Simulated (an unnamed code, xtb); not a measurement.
**Relative energy of two isomers of C2FS**

Structure I: `[C]#CSF`, a doublet. Structure II: `FC1=[C]S1`, a doublet. Both are isolated molecules in the gas phase, relaxed with PBE0-D3(BJ)/def2-SVP.

Estimate which is lower in electronic energy at CCSD(T)/def2-SVP, and by roughly how much.

The CCSD(T)/def2-SVP calculation puts structure II lower, by 109.2 kJ/mol.

Level by level:

```csv
level,geometry,E(II) − E(I) (kJ/mol),departure from the last row (kJ/mol),"job, with rough time for the two"
GFN2-xTB,GFN2-xTB,−75.2,+34.1,optimisation
HF/STO-3G,GFN2-xTB,−80.3,+29.0,"single point, 0.48 s"
r2SCAN-D4/def2-SVP,GFN2-xTB,−113.9,−4.6,"single point, 2.5 s"
PBE0-D3(BJ)/def2-SVP,PBE0-D3(BJ)/def2-SVP,−115.3,−6.0,"optimisation, 23 s"
HF/def2-SVP,PBE0-D3(BJ)/def2-SVP,−83.6,+25.7,part of the CCSD(T) run
MP2/def2-SVP,PBE0-D3(BJ)/def2-SVP,−134.0,−24.8,part of the CCSD(T) run
CCSD(T)/def2-SVP,PBE0-D3(BJ)/def2-SVP,−109.2,,"single point, 6.8 s"
```

As drawn, II has 1 C–F, 1 C=C, 1 C–S in place of 1 C≡C, 1 F–S. Structure I has no ring, II a 3-membered ring.

The levels shown agree on the order. The largest departure from CCSD(T)/def2-SVP is that of GFN2-xTB, 34.1 kJ/mol.

With harmonic frequencies from PBE0-D3(BJ)/def2-SVP (ideal gas, rigid rotor, one conformer each, 298.15 K, 1 atm): the zero-point term adds +4.2 kJ/mol; ΔH is −106.8 and ΔG −102.8 kJ/mol.

Open shells are spin-unrestricted, with notable spin contamination under HF/STO-3G. The correlated steps freeze 8 core orbitals. Codes used: unnamed code, xtb 6.7.1; the last row on 1 thread of Intel(R) Xeon(R) 6975P-C (Granite Rapids) on a shared host.
